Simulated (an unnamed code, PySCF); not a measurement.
System: C6H13, charge 0, multiplicity 2. It need not be the lowest isomer of its formula. SMILES: CCC[C](C)C
Coordinates optimised at B3LYP-D3(BJ)/def2-TZVP (unnamed code):
```xyz
19

C      2.3903     1.1495     0.7946
C      0.9222     0.7379     0.7537
C      0.5890    -0.1511    -0.4641
C     -0.8417    -0.5702    -0.5310
C     -1.3088    -1.7019     0.3187
C     -1.8561     0.3868    -1.0563
H      2.6648     1.7122    -0.1010
H      3.0418     0.2737     0.8459
H      2.6064     1.7769     1.6616
H      0.2884     1.6289     0.7288
H      0.6630     0.1994     1.6698
H      1.2358    -1.0351    -0.4267
H      0.8597     0.4003    -1.3717
H     -0.5364    -2.4656     0.4356
H     -1.5835    -1.3710     1.3339
H     -2.2013    -2.1771    -0.0980
H     -1.4477     1.0121    -1.8538
H     -2.7371    -0.1323    -1.4441
H     -2.2235     1.0712    -0.2738
```
Charge 0, spin multiplicity 2.


Property: enthalpy of formation at 298 K (from the atomisation energy, B3LYP-D3(BJ)/def2-TZVP harmonic zero-point and thermal terms from PySCF, and the atoms' enthalpies of formation in the G2/97 table; no spin-orbit terms, and no core term in the frozen-core levels), in eV. Cores are frozen in the correlated levels unless marked. Open shells are spin-unrestricted. Spin-orbit coupling is left out. No relativistic terms. The coupled-cluster limit lacks core correlation, which all-electron functionals hold. CBS(X,Y): correlation extrapolated as X^-3; Hartree-Fock from the larger set. The bracket is a focal-point correction in the basis named.

```json
[
 {"level": "BLYP-D4/def2-TZVPD", "program": "unnamed code + dftd4", "enthalpy of formation at 298 K (eV)": "0.59"},
 {"level": "PBE0/def2-TZVPD", "program": "unnamed code", "enthalpy of formation at 298 K (eV)": "-0.15"},
 {"level": "B2GP-PLYP-D4/def2-TZVPD", "program": "unnamed code + dftd4", "enthalpy of formation at 298 K (eV)": "1.11"},
 {"level": "RI-MP2/CBS(cc-pVTZ,cc-pVQZ)", "program": "unnamed code", "enthalpy of formation at 298 K (eV)": "-0.28"},
 {"level": "SCS-MP2/6-31G*", "program": "unnamed code", "enthalpy of formation at 298 K (eV)": "6.54"},
 {"level": "SCS-MP2/cc-pVTZ", "program": "unnamed code", "enthalpy of formation at 298 K (eV)": "1.47"},
 {"level": "CCSD/cc-pVTZ", "program": "unnamed code", "enthalpy of formation at 298 K (eV)": "2.66"},
 {"level": "CCSD(T)/6-31G", "program": "unnamed code", "enthalpy of formation at 298 K (eV)": "9.57"},
 {"level": "CCSD(T)/6-31G*", "program": "unnamed code", "enthalpy of formation at 298 K (eV)": "6.45"},
 {"level": "RI-MP2/CBS(cc-pVTZ,cc-pVQZ)+[CCSD(T)-MP2]/cc-pVTZ", "program": "unnamed code", "enthalpy of formation at 298 K (eV)": "0.23"}
]
```
